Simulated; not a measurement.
These are frozen-core CCSD(T)/cc-pVTZ // CAM-B3LYP-D3(BJ)/def2-TZVP run with values and carry that method's errors.

Input:
```yaml
crystal:
  periodic: [false, false, false]
  atoms:
    - { symbol: C, position_ang: [1.454917, -0.064692, -0.200438] }
    - { symbol: C, position_ang: [0.054732, -0.534824, 0.080876] }
    - { symbol: C, position_ang: [-1.104275, 0.096105, -0.624198] }
    - { symbol: C, position_ang: [-0.891523, 0.339526, 0.841541] }
    - { symbol: H, position_ang: [1.471239, 1.011656, -0.381559] }
    - { symbol: H, position_ang: [1.869159, -0.555594, -1.082947] }
    - { symbol: H, position_ang: [2.119389, -0.269291, 0.641001] }
    - { symbol: H, position_ang: [-0.035161, -1.597883, 0.27047] }
    - { symbol: H, position_ang: [-0.892115, 0.908875, -1.306065] }
    - { symbol: H, position_ang: [-1.933687, -0.529339, -0.922831] }
    - { symbol: H, position_ang: [-1.576182, -0.120298, 1.540177] }
    - { symbol: H, position_ang: [-0.536491, 1.315762, 1.143974] }
basis:
  gaussian: { orbitals: cc-pVTZ }
correlation:
  method: ccsd_t
```

Output:

```
Functional definition: HF
1294 factors; integrals over basis functions are off by at most 1.1e-3 eV
mean field evaluation 1: about -4245.8810 eV, gradient 3.4e1 eV
mean field evaluation 2: about -4245.8809 eV, gradient 3.4e1 eV
mean field evaluation 4: about -4249.0474 eV, gradient 3.8e0 eV
mean field evaluation 8: about -4249.0913 eV, gradient 9.0e-5 eV
mean field evaluation 16: about -4249.0946 eV, gradient 1.7e-1 eV
mean field -4249.09133983 eV, -156.1512266012 hartree, gradient 1.3e-6 eV, S^2 0.000000; 0 other end points of the search recorded, 0 dependent functions left out
4 core orbitals not correlated
reference -4249.09133983 eV, -156.1512266012 hartree; 12, 12 occupied and 216, 216 virtual orbitals, 1294 factors
second order -18.82102863 eV of doubles, -0.00000000 eV of singles
cycle   1  -19.39576104 eV  change   -5.7e-1 eV  update   7.9e-2
cycle   2  -19.85065937 eV  change   -4.5e-1 eV  update   2.2e-2
cycle   3  -19.90718452 eV  change   -5.7e-2 eV  update   7.6e-3
cycle   4  -19.90661244 eV  change    5.7e-4 eV  update   1.7e-3
cycle   5  -19.90743773 eV  change   -8.3e-4 eV  update   4.8e-4
cycle   6  -19.90755231 eV  change   -1.1e-4 eV  update   1.2e-4
cycle   7  -19.90754029 eV  change    1.2e-5 eV  update   3.1e-5
cycle   8  -19.90755106 eV  change   -1.1e-5 eV  update   9.6e-6
perturbative correction -0.80554318 eV, -0.0296031660 hartree
Total energy: -4269.80443408 eV, -156.9124187749 hartree
```

Cost: around 110 core-seconds (rough).
